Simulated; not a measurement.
Smallest direct gap on the k points sampled of zinc-blende CuI at several levels of theory

No measured gap is given here.

```tsv
level (code)	value (eV)
LDA+SOC	0.79
BLYP	1.19
PBE+SOC	0.99
PBEsol+SOC	0.87
RPBE	1.29
r²SCAN+SOC	1.50
B3LYP (VWN-RPA form)	?
HSE06+SOC	2.42
PBE0	?
r²SCAN0	3.64
Hartree–Fock	?
```

Question: Some entries are withheld; supply them.

Answer: 
- B3LYP (VWN-RPA form), value (eV): 2.92
- PBE0, value (eV): 3.31
- Hartree–Fock, value (eV): 9.87

Computed values are for a static lattice. Levels without +SOC have no spin–orbit coupling; where heavier elements are present it shifts gaps, mostly down, and can invert bands.  Values are at the measured cell. Cutoffs and k meshes differ between the levels. The program's density-functional and Hartree–Fock values are scalar-relativistic unless marked +SOC, with PAW data made under PBE.
